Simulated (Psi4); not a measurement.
**CH4BCl (SMILES CBCl): HF/cc-pwCVQZ (density fitting, sweep point 8)**

Aim: the energy change on altering one bond length of CH4BCl at HF/cc-pwCVQZ (density fitting, sweep point 8), from 2 runs. Input form: a Python script.

The calculation is run with Psi4 1.11.

**1. The structure to begin with**

CH4BCl: 7 atoms, total charge 0, spin state singlet. SMILES: `CBCl`. Geometry: relaxed at PBE0-D4/def2-TZVP.

Bond lengths: C1–B2 1.548 Å, B2–Cl3 1.750 Å, C1–H4 1.090 Å, C1–H5 1.097 Å, C1–H6 1.097 Å, B2–H7 1.194 Å. Angles: C1–B2–Cl3 121.7°, C1–B2–H7 122.7°, Cl3–B2–H7 115.6°, B2–C1–H4 114.9°, B2–C1–H5 109.5°, B2–C1–H6 108.9°, H4–C1–H5 109.3°, H4–C1–H6 109.0°, H5–C1–H6 104.9°.

**2. The energy at HF/cc-pwCVQZ (density fitting, sweep point 8)**

calc.py

```python
import psi4

psi4.set_memory(1600000000)
psi4.set_num_threads(1)
psi4.core.set_output_file('run.log', False)

geom = psi4.geometry("""
0 1
C     -0.618500     0.323300    -0.126800
B      0.777600    -0.313900     0.078200
Cl     0.975400    -1.856900     0.880400
H     -1.454000    -0.274000     0.237800
H     -0.767500     0.541800    -1.191000
H     -0.637600     1.302900     0.367500
H      1.785800     0.208800    -0.291700
units angstrom
symmetry c1
""")

options = {'basis': 'cc-pwCVQZ', 'puream': True, 'scf_type': 'df'}
psi4.set_options(options)

E = psi4.energy("hf")
print(f'hf energy: {E:.10f} Eh')
```

On the command line:

```console
$ python calc.py
```

run.log:

```text
[...]
  Running in c1 symmetry.
[...]
  Nuclear repulsion =   83.586605246214631
[...]
  Multiplicity = 1
[...]
  Nalpha       = 16
  Nbeta        = 16
[...]
    Number of basis functions: 397
[...]
   @DF-RHF iter   1:  -524.38259829467836   -5.64182e-01   1.04956e-03 DIIS/ADIIS
[...]
   @DF-RHF iter   7:  -524.47434482356937   -5.86371e-07   5.84388e-07 DIIS
[...]
    Orbital Energies [Eh]
    ---------------------
    Doubly Occupied:
       1A   -104.827851     2A    -11.209383     3A    -10.555128
       4A     -8.021800     5A     -8.021083     6A     -8.020807
       7A     -7.652614     8A     -1.108576     9A     -0.963481
      10A     -0.674449    11A     -0.594048    12A     -0.562674
      13A     -0.532222    14A     -0.504746    15A     -0.475217
      16A     -0.432121
[...]
  @DF-RHF Final Energy:  -524.47434482356937
   => Energetics <=
    Nuclear Repulsion Energy =             83.5866052462146314
    One-Electron Energy =                -887.8096624760512441
    Two-Electron Energy =                 279.7487124062672024
    Total Energy =                       -524.4743448235694814
[...]
 Multipole Moments:
 ------------------------------------------------------------------------------------
     Multipole            Electronic (a.u.)      Nuclear  (a.u.)        Total (a.u.)
 ------------------------------------------------------------------------------------
 L = 1.  Multiply by 2.5417464519 to convert [e a0] to [Debye]
 Dipole X            :          3.4250342           -3.6769327           -0.2518985
 Dipole Y            :         -5.0745356            5.5696804            0.4951448
 Dipole Z            :          2.3527680           -2.5899779           -0.2372099
 Magnitude           :                                                    0.6040611
[...]
```

The script printed:

```text
hf energy: -524.4743448236 Eh
```

Run time: 16 s. Hardware: 1 thread of AMD EPYC 7R43 (Zen 3), shared host; peak memory 1.1 GiB.

**3. The distorted shape**

run.py

```python
import psi4

psi4.set_memory(1600000000)
psi4.set_num_threads(1)
psi4.set_output_file('run.log', False)

molecule = psi4.geometry("""
C     -0.588698     0.279597     0.086056
B      0.807402    -0.357603     0.291056
Cl     1.005202    -1.900603     1.093256
H     -1.424198    -0.317703     0.450656
H     -0.767500     0.541800    -1.191000
H     -0.607798     1.259197     0.580356
H      1.815602     0.165097    -0.078844
symmetry c1
""")

psi4.set_options(dict(basis='cc-pwCVQZ', puream=True, scf_type='df'))

e_tot = psi4.energy("scf")
print(f'scf energy: {e_tot:.10f} Eh')
```

On the command line:

```console
$ python run.py
```

run.log:

```text
[...]
  Running in c1 symmetry.
[...]
  Nuclear repulsion =   82.843254642682624
[...]
  Multiplicity = 1
[...]
  Nalpha       = 16
  Nbeta        = 16
[...]
    Number of basis functions: 397
[...]
   @DF-RHF iter   1:  -524.35885397915649   -6.42710e-01   1.02085e-03 DIIS/ADIIS
[...]
   @DF-RHF iter   7:  -524.45206682462049   -6.23474e-07   5.95883e-07 DIIS
[...]
    Orbital Energies [Eh]
    ---------------------
    Doubly Occupied:
       1A   -104.829242     2A    -11.234035     3A    -10.556496
       4A     -8.023167     5A     -8.022445     6A     -8.022172
       7A     -7.654317     8A     -1.109770     9A     -0.948354
      10A     -0.674212    11A     -0.592883    12A     -0.539512
      13A     -0.532823    14A     -0.494780    15A     -0.473030
      16A     -0.433393
[...]
  @DF-RHF Final Energy:  -524.45206682462049
   => Energetics <=
    Nuclear Repulsion Energy =             82.8432546426826235
    One-Electron Energy =                -886.3095536423134035
    Two-Electron Energy =                 279.0142321750103065
    Total Energy =                       -524.4520668246204878
[...]
 Multipole Moments:
 ------------------------------------------------------------------------------------
     Multipole            Electronic (a.u.)      Nuclear  (a.u.)        Total (a.u.)
 ------------------------------------------------------------------------------------
 L = 1.  Multiply by 2.5417464519 to convert [e a0] to [Debye]
 Dipole X            :          3.4573457           -3.7039602           -0.2466145
 Dipole Y            :         -5.1302908            5.6093147            0.4790239
 Dipole Z            :          2.6124897           -2.7830173           -0.1705276
 Magnitude           :                                                    0.5651214
[...]
```

On the terminal:

```text
scf energy: -524.4520668246 Eh
```

Wall time 14 s (1 thread of AMD EPYC 7R43 (Zen 3), shared host); peak memory 1.1 GiB.

**4. Results**

At HF/cc-pwCVQZ (density fitting, sweep point 8):

| quantity | value |
| --- | --- |
| first shape: total energy | -524.47434 Eh |
| first shape: dipole moment | 1.54 D |
| first shape: HOMO energy | -11.76 eV |
| first shape: LUMO energy | 2.40 eV |
| first shape: HOMO–LUMO gap | 14.16 eV |
| distorted shape: total energy | -524.45207 Eh |
| distorted shape: dipole moment | 1.44 D |
| distorted shape: HOMO energy | -11.79 eV |
| distorted shape: LUMO energy | 2.29 eV |
| distorted shape: HOMO–LUMO gap | 14.09 eV |
| energy change with the C1–H5 bond stretched from 1.097 to 1.316 Å | 0.606 eV |

**Reading.** With the C1–H5 bond stretched from 1.097 to 1.316 Å the energy rises by 0.61 eV (58.5 kJ/mol). The first shape isn't relaxed at this level, so the change isn't measured from a minimum.
